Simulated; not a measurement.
Input (PBE0/STO-3G):

Input:
```yaml
crystal:
  periodic: [false, false, false]
  atoms:
    - {symbol: O, position_ang: [0.08242012, -0.65307308, -0.27251841]}
    - {symbol: C, position_ang: [0.05944358, 0.81611492, 0.02420122]}
    - {symbol: C, position_ang: [1.27962424, -1.22791635, 0.11217570]}
    - {symbol: C, position_ang: [-1.41575988, 1.14327758, 0.16617260]}
    - {symbol: H, position_ang: [0.38802558, 1.28228298, -0.93384472]}
    - {symbol: H, position_ang: [1.20119300, -2.32198246, -0.00706601]}
    - {symbol: H, position_ang: [2.13924714, -0.88864672, -0.50001802]}
    - {symbol: H, position_ang: [1.53362274, -0.98388112, 1.15823764]}
    - {symbol: H, position_ang: [-2.08405563, 0.76161145, -0.64762280]}
    - {symbol: H, position_ang: [-1.83735447, 0.75179719, 1.10337251]}
    - {symbol: H, position_ang: [-1.53988680, 2.23454646, 0.19179143]}
basis:
  gaussian:
    orbitals: STO-3G
hamiltonian:
  xc: {name: PBE0}
total_charge: -1
```

End of the output:

```
integrals: 0.01 GiB planned
383 factors; integrals over basis functions are off by at most 3.4e-5 eV
mean field: 0.09 GiB planned
mean field evaluation 1: about -5191.7537 eV, gradient 1.9e1 eV
mean field evaluation 2: about -5192.3321 eV, gradient 1.5e1 eV
mean field evaluation 4: about -5192.9738 eV, gradient 2.4e-1 eV
mean field evaluation 8: about -5192.9601 eV, gradient 3.6e-3 eV
mean field -5192.96006042 eV, -190.8377623059 hartree, gradient 1.3e-5 eV, S^2 0.000000; 0 other end points of the search recorded, 0 dependent functions left out
reference -5192.96007689 eV, -190.8377629110 hartree; 17, 17 occupied and 10, 10 virtual orbitals, 383 factors
Total energy: -5192.96007689 eV, -190.8377629110 hartree
```

It need not be the lowest isomer of its formula. Whether it binds its extra electron was not tested at this geometry.
